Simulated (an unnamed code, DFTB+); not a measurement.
**Abstraction of H: HNCO + CHO2 → NCO + CH2O2**

Species: HNCO (isocyanic acid) `N=C=O`, singlet; CHO2 `O=[C]O`, doublet; NCO (nco radical) `[N]=C=O`, doublet; CH2O2 (formic acid) `O=CO`, singlet. A radical takes H: the energy is the difference in strength between the N–H bond broken and the C–H bond made.

Shapes, held fixed at every level: PBE0-D4/def2-TZVP. Flexible molecules stand in one conformer, not always the lowest. Programs: unnamed code, DFTB+ 25.1. The zero-point and thermal change to 298 K, harmonic and unscaled (PBE0-D4/def2-TZVP), is +3.4 kJ/mol.

Question: Estimate ΔH(298 K) of this reaction.

Answer: The highest level, CCSD(T)/CBS estimate, gives ΔH(298 K) = +46.8 kJ/mol; the levels span +18.5 to +79.7. The column of differences is taken from that level and isn't an error. No measured value is set beside it here. Spin contamination: NCO (⟨S²⟩ up to 0.84). Open shells run unrestricted unless RO is named. The CBS estimate extrapolates MP2 from def2-TZVPP and def2-QZVPP and adds CCSD(T) − MP2 in the triple-zeta set, cores frozen. Core time is wall time times threads, on shared x86 and Arm servers, and rough.

```json
{"level": "DFTB2-D4", "kind": "semi-empirical", "ΔH(298 K) (kJ/mol)": "+18.5", "less CCSD(T)/CBS estimate": "-28.3", "core time (sum over the molecules)": "–"}
{"level": "SPW92/def2-TZVPP", "kind": "LDA", "ΔH(298 K) (kJ/mol)": "+77.9", "less CCSD(T)/CBS estimate": "+31.1", "core time (sum over the molecules)": "9.6 s"}
{"level": "BHLYP-D4/def2-TZVPP", "kind": "global hybrid", "ΔH(298 K) (kJ/mol)": "+37.5", "less CCSD(T)/CBS estimate": "-9.3", "core time (sum over the molecules)": "15 s"}
{"level": "wB97M-V/def2-TZVPP", "kind": "range-separated hybrid", "ΔH(298 K) (kJ/mol)": "+42.5", "less CCSD(T)/CBS estimate": "-4.3", "core time (sum over the molecules)": "59 s"}
{"level": "wB97X-V/def2-TZVPP", "kind": "range-separated hybrid", "ΔH(298 K) (kJ/mol)": "+42.3", "less CCSD(T)/CBS estimate": "-4.5", "core time (sum over the molecules)": "40 s"}
{"level": "MP2/def2-SVP", "kind": "perturbation theory", "ΔH(298 K) (kJ/mol)": "+79.7", "less CCSD(T)/CBS estimate": "+32.9", "core time (sum over the molecules)": "–"}
{"level": "CCSD/def2-SVP", "kind": "coupled cluster or CI", "ΔH(298 K) (kJ/mol)": "+33.2", "less CCSD(T)/CBS estimate": "-13.6", "core time (sum over the molecules)": "–"}
{"level": "CCSD(T)/CBS estimate", "kind": "coupled cluster or CI", "ΔH(298 K) (kJ/mol)": "+46.8", "less CCSD(T)/CBS estimate": "0.0", "core time (sum over the molecules)": "20 min"}
```

Run times: wall time, on various AMD EPYC and Intel Xeon processors (where recorded). For example: BHLYP-D4/def2-TZVPP single point in the unnamed code (4 runs, 3 to 5 atoms), 1.2 to 3.4 s each on 2 threads; wB97X-V/def2-TZVPP single point in the unnamed code (4 runs, 3 to 5 atoms), 3.2 to 10 s each on 2 threads; PBE0-D4/def2-TZVP vibrational analysis in the unnamed code (4 runs, 3 to 5 atoms), 13 to 51 s each on 2 threads. Each time covers all that its run computed. Some hosts were shared with other jobs. The unnamed code was a development build.
